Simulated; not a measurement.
Two structures of C₂H₆O₃, singlet, reached by relaxing down either side of one saddle point (PBE0-D4/def2-TZVP). Energies are electronic, without zero-point energy. Basis: def2-TZVPP and def2-QZVPP; cores frozen in the correlated methods. Extrapolation: Hartree–Fock as exp(−7.88 √X), correlation as X^−2.97. First:

```tsv
atom	x (Å)	y (Å)	z (Å)
H1	1.2195	0.5100	0.0222
C2	0.4214	0.9863	-0.5427
C3	-0.8290	0.1797	-0.4400
O4	-1.8107	0.6574	-1.2149
O5	-0.9907	-0.7960	0.2529
H6	0.5347	-1.2632	1.3012
O7	1.4290	-1.2622	1.6762
H8	0.2311	1.9870	-0.1481
H9	0.7014	1.1004	-1.5912
H10	-2.5797	0.0860	-1.0776
H11	1.6728	-2.1853	1.7619
```

Second:

H1  (1.230, -0.075, 1.458)
C2  (0.331, 0.969, -0.785)
C3  (-0.795, 0.269, -0.604)
O4  (-2.005, 0.795, -0.844)
O5  (-0.890, -1.003, -0.190)
H6  (-0.089, -1.237, 0.321)
O7  (1.202, -1.035, 1.550)
H8  (0.274, 2.000, -1.099)
H9  (1.292, 0.481, -0.744)
H10  (-2.659, 0.173, -0.507)
H11  (2.108, -1.337, 1.445)
(Å)

Task: Which bonds change from the first to the second?

Result: C₂H₄O₂ (CC(=O)O) + H₂O → C₂H₄O₂ (C=C(O)O) + H₂O; bonds formed: H1–O7, O5–H6; bonds broken: H1–C2, H6–O7.

Task: Give the saddle point's structure and its height above each. (To be estimated.)

Result: The calculation gives: 2.097 eV above the first and 0.975 eV above the second (CCSD(T) at an estimated basis limit (MP2 extrapolated from triple and quadruple zeta, plus CCSD(T) − MP2 in triple zeta)).
```
atom    x (Å)    y (Å)    z (Å)
  H1   0.8999   0.1625   0.7851
  C2   0.4822   0.8604  -0.4817
  C3  -0.7174   0.1348  -0.5048
  O4  -1.8641   0.7608  -0.7409
  O5  -0.7919  -1.0970  -0.1782
  H6   0.1072  -1.2085   0.6263
  O7   0.9456  -0.8250   1.4147
  H8   0.4057   1.9269  -0.6495
  H9   1.3070   0.3763  -0.9990
 H10  -2.5751   0.1417  -0.5235
 H11   1.8007  -1.2328   1.2515
```

The T1 diagnostic stays at or below 0.015.

For scale, one of the runs: CCSD(T)/def2-TZVPP, 239 basis functions, launched by `dft run in.yaml --threads 4 --pin off --events-out ev --progress --plain --max-ram 9574MiB`. Time: 110 s of wall clock on 4 CPU threads of an Intel Xeon Platinum 8259CL; the host was shared. Peak host memory: 5.1 GiB.
